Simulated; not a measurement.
One composition, many first guesses: [CHO]+. Multiplicity 1 throughout.

Atoms are numbered as in this geometry, which each start damages in one way:

```xyz
3

C      0.0024     0.0000     0.0000
O      1.0928     0.0130     0.0140
H     -1.0952    -0.0130    -0.0140
```
Charge +1, spin multiplicity 1.

The numbers are results of PBE/def2-TZVP, restricted as run, not measurements.

```tsv
	start	first stationary point	final structure	point group	ΔE (kcal/mol)
A	bond C1-H3 stretched by 0.5 A	minimum	same bonds	C∞v	0.0
B	positions of C1 and O2 exchanged	minimum	lost C–H; formed O–H (bonds: 1 C–O, 1 H–O)	C∞v	41.4
C	all coordinates scaled by 1.25	minimum	same bonds	C∞v	0.0
D	all coordinates scaled by 0.88	minimum	same bonds	C∞v	0.0
E	bond C1-O2 stretched by 1.4 A	minimum	same bonds	C∞v	0.0
```

ΔE is the electronic energy of the final structure above the lowest one found. Bonds are judged by distance (1.2 times the sum of covalent radii, 1.32 for bridging hydrogen, 1.5 where pieces are held stiffly; atoms across a flat four-ring of two O, N, S or halogen bridges, and doubly bridged s-block atoms, are not joined). An optimiser finds the nearest stationary point, so a lower structure may exist.
